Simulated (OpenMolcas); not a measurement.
# One shape, several levels: triplet C2H6S2

Wanted: a comparison of 6 runs (UHF/cc-pVDZ, UB3LYP/6-31G*, U-r2SCAN/cc-pVDZ, UM06-L/cc-pVDZ, UPBE/cc-pVDZ, UTPSS/cc-pVDZ) of triplet C2H6S2. 

The calculation is run with OpenMolcas 26.06.

**1. The structure to begin with**

C2H6S2 has 10 atoms, charge 0, and is taken as a triplet. As SMILES of the parent species, `CSSC`. The shape is that of a PBE0-D4/def2-TZVP optimisation. This is one conformer, not always the lowest. That shape belongs to the parent species and isn't relaxed for this state.

Bond lengths: C1–S2 1.805 Å, S2–S3 2.027 Å, S3–C4 1.805 Å, C1–H5 1.090 Å, C1–H6 1.089 Å, C1–H7 1.093 Å, C4–H8 1.093 Å, C4–H9 1.090 Å, C4–H10 1.089 Å. Some angles: C1–S2–S3 103.4°, S2–S3–C4 103.4°, S2–C1–H5 111.3°, S2–C1–H6 110.5°, S2–C1–H7 106.2°, S3–C4–H8 106.2°, S3–C4–H9 111.3°, S3–C4–H10 110.6°, H5–C1–H6 110.3°, H5–C1–H7 109.0°.

**2. A single-point energy at UHF/cc-pVDZ (run 1)**

job.inp reads:

```
&GATEWAY
 BasLib=$CurrDir
 BasisSet
 C.cc-pVDZ....
 C1 -1.051300 1.501800 -0.317200 angstrom
 C4 0.915200 -1.624600 0.221900 angstrom
 End of Basis
 BasisSet
 S.cc-pVDZ....
 S2 0.740400 1.356700 -0.153900 angstrom
 S3 0.967800 -0.119700 1.216900 angstrom
 End of Basis
 BasisSet
 H.cc-pVDZ....
 H5 -1.485400 0.595200 -0.738400 angstrom
 H6 -1.506100 1.726500 0.646700 angstrom
 H7 -1.228700 2.332500 -1.004300 angstrom
 H8 1.095800 -2.452600 0.911400 angstrom
 H9 -0.061400 -1.758100 -0.243200 angstrom
 H10 1.696600 -1.608900 -0.536800 angstrom
 End of Basis

&SEWARD

&SCF
 UHF
 Spin=3
 Thresholds=1e-10 1e-07 1e-07 1e-05
 PrOrbitals=1
```

The basis set cc-pVDZ is read from a file made from the Basis Set Exchange's data (not shown).

Run with:

```
export MOLCAS_MEM=1860
pymolcas job.inp > job.log
```

What it wrote:

```text
--- Start Module: gateway ---
[...]
--- Stop Module: gateway /rc=_RC_ALL_IS_WELL_ ---
--- Start Module: seward ---
[...]
      Basis functions           94
--- Stop Module: seward /rc=_RC_ALL_IS_WELL_ ---
[...]
--- Start Module: scf ---
[...]
       Convergence after  35 Iterations
[...]
::    Total SCF energy                               -874.1190589018
[...]
      Total spin, S                                     1.0108340077
[...]
      Total electronic charge=   50.000000
      Total            charge=   -0.000000
[...]
      Dipole Moment (debye):
      Origin of the operator (angstrom)=    0.5477    0.3926    0.3391
                   X= -1.8782E+00               Y= -1.3848E+00               Z= -1.1796E+00           Total=  2.6147E+00
      Quadrupole Moment (debye*angstrom):
[...]
--- Stop Module: scf /rc=_RC_ALL_IS_WELL_ ---
[...]
```

It took 16 s on 1 thread of Arm Neoverse V1, shared host; peak memory 0.52 GiB.

**3. A single-point energy at UB3LYP/6-31G(d) (spherical functions) (run 2)**

test.inp reads:

```
* C2H6S2 Kohn-Sham DFT

&GATEWAY
  BasLib = $CurrDir
  Coord
  10
  angstrom
  C       -1.051300       1.501800      -0.317200
  S        0.740400       1.356700      -0.153900
  S        0.967800      -0.119700       1.216900
  C        0.915200      -1.624600       0.221900
  H       -1.485400       0.595200      -0.738400
  H       -1.506100       1.726500       0.646700
  H       -1.228700       2.332500      -1.004300
  H        1.095800      -2.452600       0.911400
  H       -0.061400      -1.758100      -0.243200
  H        1.696600      -1.608900      -0.536800
  Basis = 6-31Gs
  Group = NoSym

&SEWARD
  GridInput
  Grid=UltraFine
  End of Grid

&SCF
  UHF
  Spin = 3
  KSDFT = B3LYP
  Thresholds = 1e-10 1e-07 1e-07 1e-05
  PrOrbitals = 1 1
```

The basis set 6-31G* is read from a file made from the Basis Set Exchange's data (not shown).

Run with:

```
export MOLCAS_MEM=1860
pymolcas test.inp > test.log
```

What it wrote:

```text
--- Start Module: gateway ---
[...]
--- Stop Module: gateway /rc=_RC_ALL_IS_WELL_ ---
--- Start Module: seward ---
[...]
      Basis functions           76
--- Stop Module: seward /rc=_RC_ALL_IS_WELL_ ---
[...]
--- Start Module: scf ---
[...]
       Convergence after  20 Iterations
[...]
::    Total KS-DFT energy                            -876.0402594546
[...]
      Total spin, S                                     1.0019096373
[...]
      Total electronic charge=   50.000000
      Total            charge=   -0.000000
[...]
      Dipole Moment (debye):
      Origin of the operator (angstrom)=    0.5477    0.3926    0.3391
                   X= -1.9622E+00               Y= -1.4470E+00               Z= -1.2322E+00           Total=  2.7317E+00
      Quadrupole Moment (debye*angstrom):
[...]
--- Stop Module: scf /rc=_RC_ALL_IS_WELL_ ---
[...]
```

Wall time 47 s (1 thread of Arm Neoverse V1, shared host); peak memory 0.43 GiB.

**4. A single-point energy at U-r2SCAN/cc-pVDZ (run 3)**

geom.xyz reads:

```xyz
10

C     -1.051300     1.501800    -0.317200
S      0.740400     1.356700    -0.153900
S      0.967800    -0.119700     1.216900
C      0.915200    -1.624600     0.221900
H     -1.485400     0.595200    -0.738400
H     -1.506100     1.726500     0.646700
H     -1.228700     2.332500    -1.004300
H      1.095800    -2.452600     0.911400
H     -0.061400    -1.758100    -0.243200
H      1.696600    -1.608900    -0.536800
```

test.inp reads:

```
&GATEWAY
  BASLIB=$CurrDir
  COORD=geom.xyz
  BASIS=cc-pVDZ
  GROUP=NoSym

&SEWARD
  GRIDINPUT
  Grid=UltraFine
  End of Grid

&SCF
  UHF
  SPIN=3
  KSDFT=2
  1.0 MGGA_X_R2SCAN
  1.0 MGGA_C_R2SCAN
  THRESHOLDS=1e-10 1e-07 1e-07 1e-05
  PRORBITALS=1 2
```

The basis set cc-pVDZ is read from a file made from the Basis Set Exchange's data (not shown).

Run with:

```
export MOLCAS_MEM=1860
pymolcas test.inp > test.log
```

What it wrote:

```text
--- Start Module: gateway ---
[...]
--- Stop Module: gateway /rc=_RC_ALL_IS_WELL_ ---
--- Start Module: seward ---
[...]
      Basis functions           94
--- Stop Module: seward /rc=_RC_ALL_IS_WELL_ ---
[...]
--- Start Module: scf ---
[...]
       Convergence after  30 Iterations
[...]
::    Total KS-DFT energy                            -875.9475508562
[...]
      Total spin, S                                     1.0022901310
[...]
      Total electronic charge=   50.000000
      Total            charge=   -0.000000
[...]
      Dipole Moment (debye):
      Origin of the operator (angstrom)=    0.5477    0.3926    0.3391
                   X= -1.7976E+00               Y= -1.3256E+00               Z= -1.1288E+00           Total=  2.5026E+00
      Quadrupole Moment (debye*angstrom):
[...]
--- Stop Module: scf /rc=_RC_ALL_IS_WELL_ ---
[...]
```

Run time: 3.3 min. Hardware: 1 thread of Arm Neoverse V1, shared host; peak memory 0.52 GiB.

Runs 4 to 5 aren't shown in full; the table further down has their settings and results.

**5. The energy at UTPSS/cc-pVDZ (run 6)**

run.inp reads:

```
>>> EXPORT MOLCAS_PRINT=2

&GATEWAY
  BASLIB=$CurrDir
  COORD
  10
  angstrom
  C       -1.051300       1.501800      -0.317200
  S        0.740400       1.356700      -0.153900
  S        0.967800      -0.119700       1.216900
  C        0.915200      -1.624600       0.221900
  H       -1.485400       0.595200      -0.738400
  H       -1.506100       1.726500       0.646700
  H       -1.228700       2.332500      -1.004300
  H        1.095800      -2.452600       0.911400
  H       -0.061400      -1.758100      -0.243200
  H        1.696600      -1.608900      -0.536800
  BASIS=cc-pVDZ
  GROUP=NoSym

&SEWARD
  GRIDINPUT
  Grid=UltraFine
  End of Grid

&SCF
  UHF
  SPIN=3
  KSDFT=2
  1.0 MGGA_X_TPSS
  1.0 MGGA_C_TPSS
  THRESHOLDS=1e-10 1e-07 1e-07 1e-05
  PRORBITALS=1 2
```

The basis set cc-pVDZ is read from a file made from the Basis Set Exchange's data (not shown).

Run with:

```
export MOLCAS_MEM=1860
pymolcas run.inp > run.log
```

What it wrote:

```text
--- Start Module: gateway ---
[...]
--- Stop Module: gateway /rc=_RC_ALL_IS_WELL_ ---
--- Start Module: seward ---
[...]
      Basis functions           94
--- Stop Module: seward /rc=_RC_ALL_IS_WELL_ ---
[...]
--- Start Module: scf ---
[...]
       Convergence after  31 Iterations
[...]
::    Total KS-DFT energy                            -876.1170899761
[...]
      Total spin, S                                     1.0015641094
[...]
      Total electronic charge=   50.000000
      Total            charge=   -0.000000
[...]
      Dipole Moment (debye):
      Origin of the operator (angstrom)=    0.5477    0.3926    0.3391
                   X= -1.7296E+00               Y= -1.2755E+00               Z= -1.0862E+00           Total=  2.4079E+00
      Quadrupole Moment (debye*angstrom):
[...]
--- Stop Module: scf /rc=_RC_ALL_IS_WELL_ ---
[...]
```

Wall time 3.5 min (1 thread of Arm Neoverse V1, shared host); peak memory 0.52 GiB.

**6. The series**

```tsv
run	level	integration grid	energy (Eh)	dipole moment (D)	HOMO energy (eV)	⟨S²⟩	wall time
1	UHF/cc-pVDZ	–	-874.119059	2.61	-4.79	2.033	16 s
2	UB3LYP/6-31G* (spherical functions)	UltraFine	-876.040259	2.73	-2.13	2.006	47 s
3	U-r2SCAN/cc-pVDZ	UltraFine	-875.947551	2.50	-1.41	2.007	3.3 min
4	UM06-L/cc-pVDZ	UltraFine	-876.034711	2.51	-1.26	2.006	2.9 min
5	UPBE/cc-pVDZ	UltraFine	-875.596858	2.34	-1.19	2.003	1.7 min
6	UTPSS/cc-pVDZ	UltraFine	-876.117090	2.41	-1.26	2.005	3.5 min
```

**7. What came out**

| quantity | value |
| --- | --- |
| run 6: total energy | -876.11709 Eh |
| run 6: dipole moment | 2.41 D |
| run 6: HOMO energy (highest over α and β) | -1.26 eV |
| run 6: ⟨S²⟩ | 2.005 |

What this shows: The dipole moment (its size) runs from 2.34 D (UPBE/cc-pVDZ) to 2.73 D (UB3LYP/6-31G*). The two ends differ in method and basis. Totals of different functionals can't be ranked against each other. All runs together took 12 min, the longest 3.5 min.
